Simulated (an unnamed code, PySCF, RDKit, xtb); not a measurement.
**Solving LiSH, step by step**

Only the formula LiSH is given. Aim: find the structure of lowest free energy at 298.15 K, then its properties.

The funnel: GFN2-xTB relaxations, single points with a density functional, relaxations at PBE0-D3(BJ)/def2-SVP, harmonic vibrations, and a last energy at a higher level. All values are calculated.

3 further runs of the same task are left out: 3 set aside as unsound or not needed.

## (1) Possible bonding patterns

All bonding patterns within simple valence rules are listed by program: one Lewis structure each, at most two rings and one unusual centre or charged pair. O–O, O–halogen and N–halogen bonds and N–N–N chains are not drawn. That gives 1 candidate.

```tsv
label	SMILES	spin
c755	[Li][SH]	singlet
```

Candidates are built by distance geometry, with a force field where one applies, in up to four conformers (letters a to d). 2 starts with atoms placed at random are added, to find patterns that the rules miss.

## (2) First filter: tight binding

All 3 starts are relaxed the same way. One of them, c412 (atoms placed at random), in full:

Contents of start.xyz:

```xyz
3
c412
Li    -0.359000    -0.711870    -0.627670
S      0.091060     1.135760     0.970880
H      1.035260    -0.538360    -0.328050
```

Command:

```
$ xtb start.xyz --gfn 2 --opt
```

Log, cut to the lines that bear on the results:

```text
* xtb version 6.7.1
[...]
          :  # basis functions                  15          :
[...]
          :  # electrons                         8          :
[...]
          :  Hamiltonian                  GFN2-xTB          :
[...]
          :  net charge                          0          :
          :  unpaired electrons                  0          :
[...]
   *** convergence criteria satisfied after 15 iterations ***
[...]
   *** GEOMETRY OPTIMIZATION CONVERGED AFTER 15 ITERATIONS ***
[...]
   *** convergence criteria satisfied after 3 iterations ***
[...]
         ::                     SUMMARY                     ::
         :::::::::::::::::::::::::::::::::::::::::::::::::::::
         :: total energy              -4.040776745588 Eh    ::
         :: gradient norm              0.000738691406 Eh/a0 ::
         :: HOMO-LUMO gap              2.704849414099 eV    ::
         ::.................................................::
         :: SCC energy                -4.061380756271 Eh    ::
         :: -> isotropic ES            0.045116515832 Eh    ::
         :: -> anisotropic ES          0.001159945117 Eh    ::
         :: -> anisotropic XC          0.000732098590 Eh    ::
         :: -> dispersion             -0.000577496277 Eh    ::
         :: repulsion energy           0.020604010683 Eh    ::
         :: add. restraining           0.000000000000 Eh    ::
         :: total charge               0.000000000000 e     ::
         :::::::::::::::::::::::::::::::::::::::::::::::::::::
[...]
         4        2.0000           -0.3359595              -9.1419 (HOMO)
         5                         -0.2365582              -6.4371 (LUMO)
[...]
     #   Z          covCN         q      C6AA      α(0)
     1   3          0.763     0.519    42.633    20.970
     2  16          1.686    -0.675   172.451    22.106
     3   1          0.923     0.156     1.352     1.818
[...]
     #   Z sym  total        # sym  WBO       # sym  WBO       # sym  WBO
 ---------------------------------------------------------------------------
     1   3      0.865 --     2      0.824
     2  16      1.759 --     3      0.934     1      0.824
     3   1      0.976 --     2      0.934
 ---------------------------------------------------------------------------
[...]
molecular dipole:
                 x           y           z       tot (Debye)
 q only:       -0.992      -1.305      -1.203
   full:       -1.266      -1.550      -1.439       6.266
molecular quadrupole (traceless):
[...]
          | TOTAL ENERGY               -4.040776745588 Eh   |
          | GRADIENT NORM               0.000738691406 Eh/α |
          | HOMO-LUMO GAP               2.704849414099 eV   |
           -------------------------------------------------
[...]
```

## (3) The minima found

3 of the 3 relaxations converged; 2 ended on a minimum already found. 1 distinct structure remains:

```tsv
label	start	SMILES after	spin	energy (kcal/mol)
c897	random and drawn	[Li][SH]	singlet	0.0
```

## (4) Screening with a density functional

A choice of the minima (the low ones first, few conformers of a pattern, up to a cap) and the lowest that fell apart get a single point at r2SCAN-D4/def2-SVP on the tight-binding geometry, and one at HF/STO-3G for comparison. The lowest singlets are also tried as triplets at the same geometry (label ending in t). The first, c897:

Contents of input.yaml:

```yaml
crystal:
  periodic: [false, false, false]
  atoms:
    - {symbol: Li, position_ang: [-0.016914, 1.201136, 0.687664]}
    - {symbol: S, position_ang: [-1.241174, -0.025556, -0.558023]}
    - {symbol: H, position_ang: [-0.932492, 0.351150, -1.786411]}
basis:
  gaussian: {orbitals: def2-SVP}
hamiltonian: {xc: {name: r2SCAN}, dispersion: d4}
scf: {lower_state_search: off}
```

Command:

```
$ dft run input.yaml --threads 1 --pin off --max-ram 2610MiB --events-out events.jsonl --progress --plain --runs-dir runs
```

Log, cut to the lines that bear on the results:

```text
Warning: RAYON_NUM_THREADS=1 ignored (pool sized by the plan → 1); use --threads N
Functional definition: r2SCAN
  name "r2SCAN"
[...]
342 factors; integrals over basis functions are off by at most 8.3e-4 eV
[...]
mean field -11052.76590762 eV, -406.1816552713 hartree, gradient 7.8e-6 eV, S^2 0.000000; 0 other end points of the search recorded, 0 dependent functions left out
reference -11052.76594886 eV, -406.1816567867 hartree; 10, 10 occupied and 22, 22 virtual orbitals, 342 factors
Total energy: -11052.77097979 eV, -406.1818416699 hartree
Checks for a lower state left out: stability, starts, cluster_reference, orbital_swaps, neighbouring_geometries, increment
```

It took 1.1 s on 1 thread of Arm Neoverse V2, shared host.

Relative energies in kcal/mol, each column from its lowest structure that stays in one piece:

```tsv
label	SMILES	spin	GFN2-xTB	HF/STO-3G	r2SCAN-D4/def2-SVP
c897	[Li][SH]	singlet	0.0	0.0	0.0
c897t	[Li][SH]	triplet	–	–	80.5
```

## (5) Third filter: density-functional geometries

2 candidates are relaxed at PBE0-D3(BJ)/def2-SVP (chosen among the lowest in one piece, with other spins of them). The first, c897:

input.yaml: that of step 4 with these lines changed.

```diff
@@ -8,3 +8,4 @@
   gaussian: {orbitals: def2-SVP}
-hamiltonian: {xc: {name: r2SCAN}, dispersion: d4}
+relax: {f_tol: 0.003}
 scf: {lower_state_search: off}
+hamiltonian: {xc: {name: PBE0}, dispersion: d3bj}
```

Command:

```
$ dft run input.yaml --threads 1 --pin off --max-ram 2610MiB --events-out events.jsonl --progress --plain --runs-dir runs
```

Log, cut to the lines that bear on the results:

```text
Warning: RAYON_NUM_THREADS=1 ignored (pool sized by the plan → 1); use --threads N
[...]
Functional definition: PBE0
  name "PBE0"
[...]
367 factors; integrals over basis functions are off by at most 3.4e-4 eV
[...]
mean field -11049.27735335 eV, -406.0534532666 hartree, gradient 4.5e-6 eV, S^2 0.000000; 0 other end points of the search recorded, 0 dependent functions left out
[...]
reference -11049.27742607 eV, -406.0534559387 hartree; 10, 10 occupied and 22, 22 virtual orbitals, 367 factors
relax step   1: F+E_penalty+E_count = -11049.31007882 eV  Δ(F+E_penalty+E_count) = +0.000e0 eV  max|allowed force component| = 7.728e-1 eV/Å  Δτ_max = 0.0000 Å  (12 SCF iters, accepted)
[...]
relax step   5: F+E_penalty+E_count = -11049.33446398 eV  Δ(F+E_penalty+E_count) = -2.262e-6 eV  max|allowed force component| = 5.243e-3 eV/Å  Δτ_max = 0.0015 Å  (13 SCF iters, accepted)
[...]
relax step   6: F+E_penalty+E_count = -11049.33446851 eV  Δ(F+E_penalty+E_count) = -4.528e-6 eV  max|allowed force component| = 3.465e-4 eV/Å  Δτ_max = 0.0009 Å  (9 SCF iters, accepted)
Total energy: -11049.33454555 eV, -406.0555550409 hartree
Atom 0 at    -0.020883     1.199959     0.619558 Å, force    -0.000100    -0.000102    -0.000042 eV/Å
Atom 1 at    -1.289931    -0.077357    -0.540214 Å, force     0.000047     0.000034     0.000347 eV/Å
Atom 2 at    -0.879766     0.404128    -1.736114 Å, force     0.000053     0.000069    -0.000304 eV/Å
Dipole moment:     0.866025     0.878295     0.639788 e Å
Checks for a lower state left out: stability, starts, cluster_reference, orbital_swaps, neighbouring_geometries, increment
```

Wall time 2.5 s (1 thread of Arm Neoverse V2, shared host).

Energy change by step (eV): 0.0000, -0.0204, -0.0236, -0.0244, -0.0244, -0.0244.

After the run. Bond lengths: Li1–S2 2.142 Å, S2–H3 1.353 Å. Angles: Li1–S2–H3 95.0°.

## (6) After refinement

```tsv
label	spin	r2SCAN-D4/def2-SVP (kcal/mol)	PBE0-D3(BJ)/def2-SVP, relaxed (kcal/mol)	time
c897	singlet	0.0	0.0	2.5 s
c897t	triplet	80.5	70.8	8.4 s
```

c897: Bond lengths: Li1–S2 2.142 Å, S2–H3 1.353 Å. Angles: Li1–S2–H3 95.0°.

c897t: Bond lengths: Li1–S2 2.647 Å, S2–H3 1.362 Å. Angles: Li1–S2–H3 93.7°.

## (7) Harmonic analysis of the finalists

The lowest few in one piece go on as finalists. Harmonic vibrations at PBE0-D3(BJ)/def2-SVP test each finalist and give the zero-point energy and the thermal terms. The first, c897:

Contents of input.yaml:

```yaml
crystal:
  periodic: [false, false, false]
  atoms:
    - {symbol: Li, position_ang: [-0.020883, 1.199959, 0.619558]}
    - {symbol: S, position_ang: [-1.289931, -0.077357, -0.540214]}
    - {symbol: H, position_ang: [-0.879766, 0.404128, -1.736114]}
basis:
  gaussian:
    orbitals: def2-SVP
hamiltonian:
  xc: pbe0
  dispersion: d3bj
scf:
  lower_state_search: "off"
phonons: {}
```

Command:

```
$ dft run input.yaml --threads 1 --pin off --max-ram 2610MiB --events-out events.jsonl --progress --plain --runs-dir runs
```

Log, cut to the lines that bear on the results:

```text
Warning: RAYON_NUM_THREADS=1 ignored (pool sized by the plan → 1); use --threads N
[... 2 set-up lines as earlier in the session ...]
[...]
367 factors; integrals over basis functions are off by at most 3.3e-4 eV
[...]
mean field -11049.30166173 eV, -406.0543465828 hartree, gradient 5.2e-6 eV, S^2 0.000000; 0 other end points of the search recorded, 0 dependent functions left out
[...]
reference -11049.30173884 eV, -406.0543494166 hartree; 10, 10 occupied and 22, 22 virtual orbitals, 367 factors
[...]
367 factors; integrals over basis functions are off by at most 3.3e-4 eV
[...]
mean field -11049.30164624 eV, -406.0543460136 hartree, gradient 1.5e-6 eV, S^2 0.000000; 0 other end points of the search recorded, 0 dependent functions left out
[...]
reference -11049.30172336 eV, -406.0543488478 hartree; 10, 10 occupied and 22, 22 virtual orbitals, 367 factors
[...]
reference -11049.30170522 eV, -406.0543481812 hartree; 10, 10 occupied and 22, 22 virtual orbitals, 367 factors
[...]
367 factors; integrals over basis functions are off by at most 3.3e-4 eV
[...]
mean field -11049.30163007 eV, -406.0543454194 hartree, gradient 1.4e-6 eV, S^2 0.000000; 0 other end points of the search recorded, 0 dependent functions left out
[...]
reference -11049.30170716 eV, -406.0543482525 hartree; 10, 10 occupied and 22, 22 virtual orbitals, 367 factors
Total energy: -11049.33454614 eV, -406.0555550626 hartree
Atom 0 at    -0.020883     1.199959     0.619558 Å, force    -0.000085    -0.000088    -0.000026 eV/Å
Atom 1 at    -1.289931    -0.077357    -0.540214 Å, force     0.000036     0.000024     0.000326 eV/Å
Atom 2 at    -0.879766     0.404128    -1.736114 Å, force     0.000049     0.000064    -0.000300 eV/Å
Dipole moment:     0.866024     0.878295     0.639788 e Å
Vibrations: 409.23 596.12 2697.46 cm⁻¹, zero-point energy 0.229544 eV
Checks for a lower state left out: stability, starts, cluster_reference, orbital_swaps, neighbouring_geometries, increment
```

Wall time 4.2 s (1 thread of Arm Neoverse V2, shared host).

## (8) Zero-point energy and free-energy terms

At 298.15 K and 1 atm, ideal gas, rigid rotor and harmonic oscillator:

```tsv
label	SMILES	spin	point group	lowest mode (cm⁻¹)	zero-point (kcal/mol)	G − E (kcal/mol)
c897	[Li][SH]	singlet	Cs	409	5.3	-9.1
c897t	[Li][SH]	triplet	Cs	208	4.5	-11.1
```

## (9) Last filter: a higher level

Single points at CCSD(T)/def2-TZVPP on the refined geometries decide the order.

c897, CCSD(T)/def2-TZVPP:

Contents of input.yaml:

```yaml
crystal:
  periodic: [false, false, false]
  atoms:
    - symbol: Li
      position_ang: [-0.020883, 1.199959, 0.619558]
    - symbol: S
      position_ang: [-1.289931, -0.077357, -0.540214]
    - symbol: H
      position_ang: [-0.879766, 0.404128, -1.736114]
basis:
  gaussian: {orbitals: def2-TZVPP}
correlation: {method: ccsd_t, frozen_orbitals: {S: 5, Li: 0, H: 0}}
```

Command:

```
$ dft run input.yaml --threads 1 --pin off --max-ram 2610MiB --events-out events.jsonl --progress --plain --runs-dir runs
```

Log, cut to the lines that bear on the results:

```text
Warning: RAYON_NUM_THREADS=1 ignored (pool sized by the plan → 1); use --threads N
Functional definition: HF
  name "HF"
[...]
457 factors; integrals over basis functions are off by at most 1.0e-3 eV
[...]
mean field -11037.29986364 eV, -405.6132886383 hartree, gradient 9.6e-7 eV, S^2 0.000000; 0 other end points of the search recorded, 0 dependent functions left out
5 core orbitals not correlated: weight in the atoms' cores, before any rotation towards them, 1.000 or more for the frozen orbitals, at most 0.000 for the correlated occupied ones
reference -11037.29986364 eV, -405.6132886383 hartree; 5, 5 occupied and 65, 65 virtual orbitals, 457 factors
second order -6.10584237 eV of doubles, -0.00000000 eV of singles
cycle   1  -6.59258198 eV  change   -4.9e-1 eV  update   4.7e-2
[...]
cycle   9  -6.76232990 eV  change    4.2e-6 eV  update   1.2e-5
perturbative correction -0.24664240 eV, -0.0090639412 hartree
Total energy: -11044.30883595 eV, -405.8708636196 hartree
```

Run time: 0.72 s. Hardware: 1 thread of Arm Neoverse V2, shared host.

## (10) c897t at CCSD(T)/def2-TZVPP

Contents of input.yaml:

```yaml
crystal:
  periodic: [false, false, false]
  atoms:
    - symbol: Li
      position_ang: [0.136728, 1.355000, 0.845900]
    - symbol: S
      position_ang: [-1.395312, -0.181977, -0.669625]
    - symbol: H
      position_ang: [-0.931996, 0.353707, -1.833045]
basis:
  gaussian: {orbitals: def2-TZVPP}
scf: {omitted_lower_state_checks: [cluster_reference]}
total_charge: 0
magnetization: {spin_polarized: true, initial_magnetization: 2}
correlation: {method: ccsd_t, frozen_orbitals: {S: 5, Li: 0, H: 0}}
```

Command:

```
$ dft run input.yaml --threads 1 --pin off --max-ram 2610MiB --events-out events.jsonl --progress --plain --runs-dir runs
```

Log, cut to the lines that bear on the results:

```text
Warning: RAYON_NUM_THREADS=1 ignored (pool sized by the plan → 1); use --threads N
[... 2 set-up lines as earlier in the session ...]
[...]
457 factors; integrals over basis functions are off by at most 1.1e-3 eV
[...]
mean field -11035.04598715 eV, -405.5304602051 hartree, gradient 2.2e-6 eV, S^2 2.013883; 6 other end points of the search recorded, 0 dependent functions left out
5 core orbitals not correlated: weight in the atoms' cores, before any rotation towards them, 1.000 or more for the frozen orbitals, at most 0.000 for the correlated occupied ones
reference -11035.04598715 eV, -405.5304602051 hartree; 6, 4 occupied and 64, 66 virtual orbitals, 457 factors
second order -5.04850269 eV of doubles, -0.00000000 eV of singles
cycle   1  -5.65524475 eV  change   -6.1e-1 eV  update   5.3e-2
[...]
cycle  11  -5.86215437 eV  change   -1.7e-6 eV  update   7.1e-6
perturbative correction -0.18298103 eV, -0.0067244288 hartree
Total energy: -11041.09112255 eV, -405.7526148334 hartree
Checks for a lower state left out: cluster_reference
```

Wall time 2.4 s (1 thread of Arm Neoverse V2, shared host).

## (11) Free energies and the winner

Energies in kcal/mol from c897; G adds the thermal terms to the CCSD(T)/def2-TZVPP energy. The columns left of the relaxed level are at the tight-binding geometries.

```tsv
label	SMILES	spin	r2SCAN-D4/def2-SVP	PBE0-D3(BJ)/def2-SVP	HF/def2-TZVPP	MP2/def2-TZVPP	CCSD(T)/def2-TZVPP	G	share at equilibrium	T1
c897	[Li][SH]	singlet	0.0	0.0	0.0	0.0	0.0	0.0	100.0 %	0.009
c897t	[Li][SH]	triplet	80.5	70.8	52.0	76.4	74.2	72.2	< 0.1 %	0.016
```

Lowest found: c897, `[Li][SH]`, a singlet of point group Cs. Bond lengths: Li1–S2 2.142 Å, S2–H3 1.353 Å. Angles: Li1–S2–H3 95.0°.

```xyz
3

Li   -0.0209    1.2000    0.6196
S    -1.2899   -0.0774   -0.5402
H    -0.8798    0.4041   -1.7361
```

## (12) Density, orbitals and dipole (PBE0/def2-TZVPD)

Contents of input.yaml:

```yaml
basis:
  gaussian: {orbitals: def2-TZVPD}
crystal:
  periodic: [false, false, false]
  atoms:
    - {symbol: Li, position_ang: [-0.020883, 1.199959, 0.619558]}
    - {symbol: S, position_ang: [-1.289931, -0.077357, -0.540214]}
    - {symbol: H, position_ang: [-0.879766, 0.404128, -1.736114]}
output: {forces: true, orbitals: {seedname: orbitals}}
hamiltonian: {xc: pbe0}
```

Command:

```
$ dft run input.yaml --threads 1 --pin off --max-ram 2610MiB --events-out events.jsonl --progress --plain --runs-dir runs
```

Log, cut to the lines that bear on the results:

```text
Warning: RAYON_NUM_THREADS=1 ignored (pool sized by the plan → 1); use --threads N
[... 2 set-up lines as earlier in the session ...]
[...]
531 factors; their error is unknown
[...]
mean field -11053.32000966 eV, -406.2020181458 hartree, gradient 6.7e-6 eV, S^2 0.000000; 0 other end points of the search recorded, 0 dependent functions left out
[...]
reference -11053.32004938 eV, -406.2020196052 hartree; 10, 10 occupied and 62, 62 virtual orbitals, 531 factors
Total energy: -11053.32004938 eV, -406.2020196052 hartree
Atom 0 at    -0.020883     1.199959     0.619558 Å, force     0.009810     0.009968     0.006808 eV/Å
Atom 1 at    -1.289931    -0.077357    -0.540214 Å, force     0.053463     0.064599    -0.197964 eV/Å
Atom 2 at    -0.879766     0.404128    -1.736114 Å, force    -0.063273    -0.074567     0.191155 eV/Å
Dipole moment:     0.882352     0.891984     0.717514 e Å
```

Wall time 0.9 s (1 thread of Arm Neoverse V2, shared host).

## (13) Frequencies after a tight-binding relaxation (GFN2-xTB)

Contents of start.xyz:

```xyz
3
c897
Li    -0.020883     1.199959     0.619558
S     -1.289931    -0.077357    -0.540214
H     -0.879766     0.404128    -1.736114
```

Command:

```
$ xtb start.xyz --gfn 2 --ohess tight
```

Log, cut to the lines that bear on the results:

```text
* xtb version 6.7.1
[...]
          :  # basis functions                  15          :
[...]
          :  # electrons                         8          :
[...]
          :  Hamiltonian                  GFN2-xTB          :
[...]
          :  net charge                          0          :
          :  unpaired electrons                  0          :
[...]
   *** convergence criteria satisfied after 10 iterations ***
[...]
   *** GEOMETRY OPTIMIZATION CONVERGED AFTER 5 ITERATIONS ***
[...]
   *** convergence criteria satisfied after 3 iterations ***
[...]
         ::                     SUMMARY                     ::
         :::::::::::::::::::::::::::::::::::::::::::::::::::::
         :: total energy              -4.040777611970 Eh    ::
         :: gradient norm              0.000217769209 Eh/a0 ::
         :: HOMO-LUMO gap              2.701152666853 eV    ::
         ::.................................................::
         :: SCC energy                -4.061242448981 Eh    ::
         :: -> isotropic ES            0.045124045335 Eh    ::
         :: -> anisotropic ES          0.001167884840 Eh    ::
         :: -> anisotropic XC          0.000727666013 Eh    ::
         :: -> dispersion             -0.000577541379 Eh    ::
         :: repulsion energy           0.020464837011 Eh    ::
         :: add. restraining           0.000000000000 Eh    ::
         :: total charge              -0.000000000000 e     ::
         :::::::::::::::::::::::::::::::::::::::::::::::::::::
[...]
         4        2.0000           -0.3358942              -9.1401 (HOMO)
         5                         -0.2366286              -6.4390 (LUMO)
[...]
     #   Z          covCN         q      C6AA      α(0)
     1   3          0.763     0.519    42.634    20.971
     2  16          1.686    -0.675   172.444    22.105
     3   1          0.923     0.156     1.353     1.819
[...]
molecular dipole:
                 x           y           z       tot (Debye)
Molecule has the following symmetry elements: (sigma)
It seems to be the Cs point group
 q only:        1.291       1.314       0.862
[...]
          | TOTAL ENERGY               -4.040777611970 Eh   |
          | TOTAL ENTHALPY             -4.028849004140 Eh   |
          | TOTAL FREE ENERGY          -4.056205532946 Eh   |
          | GRADIENT NORM               0.000217768769 Eh/α |
[...]
```

## (14) Electronic excitations (TD-CAM-B3LYP/def2-SVPD)

An in-house driver calls PySCF's response routines at TD-CAM-B3LYP/def2-SVPD; it has no typed input.

Log:

```text
coarse grid: 3320 points
cycle   1  E = -406.1526336979  dE = -1.261e-01  |g| = 3.160e-01  |ddm| = 1.411e+00
cycle   2  E = -406.1658377163  dE = -1.320e-02  |g| = 2.924e-01  |ddm| = 9.283e-01
cycle   3  E = -406.1927162040  dE = -2.688e-02  |g| = 9.104e-03  |ddm| = 4.065e-01
cycle   4  E = -406.1927900800  dE = -7.388e-05  |g| = 2.534e-03  |ddm| = 2.142e-02
cycle   5  E = -406.1927991994  dE = -9.119e-06  |g| = 1.014e-03  |ddm| = 8.362e-03
final grid: 27968 points
cycle   6  E = -406.2230068680  dE = -1.376e-05  |g| = 1.274e-03  |ddm| = 9.837e-03
cycle   7  E = -406.2230074601  dE = -5.921e-07  |g| = 7.320e-04  |ddm| = 3.192e-03
cycle   8  E = -406.2230076255  dE = -1.655e-07  |g| = 1.620e-04  |ddm| = 1.129e-03
cycle   9  E = -406.2230076411  dE = -1.551e-08  |g| = 5.063e-05  |ddm| = 3.911e-04
cycle  10  E = -406.2230076424  dE = -1.391e-09  |g| = 9.473e-06  |ddm| = 7.841e-05
cycle  11  E = -406.2230076426  dE = -1.665e-10  |g| = 2.337e-06  |ddm| = 4.847e-05
converged SCF energy = -406.2230076426

Static polarisability (au): isotropic 38.702, principal 33.647 40.592 41.868

Singlet excitations
state   eV       nm        f      main configurations
  1   3.3403    371.2   0.03062   H->L 0.96
  2   4.0488    306.2   0.04035   H-1->L 0.95
  3   4.6559    266.3   0.00001   H->L+1 0.90
  4   5.1866    239.0   0.08453   H->L+2 0.84, H-1->L+1 0.09
  5   5.2309    237.0   0.06074   H->L+3 0.85
  6   5.4262    228.5   0.05730   H-1->L+1 0.82, H->L+2 0.10
  7   5.5945    221.6   0.04311   H-1->L+2 0.92
  8   5.9009    210.1   0.02764   H-1->L+3 0.85

Triplet excitations (Tamm-Dancoff, eV): 3.2913 3.8763 4.6099
```

The roots found:

```tsv
excited state	energy (eV)	strength
1	3.340	0.0306
2	4.049	0.0403
3	4.656	0.0000
4	5.187	0.0845
5	5.231	0.0607
6	5.426	0.0573
7	5.595	0.0431
8	5.901	0.0276
```

(Part 1 of 2 ends here.)
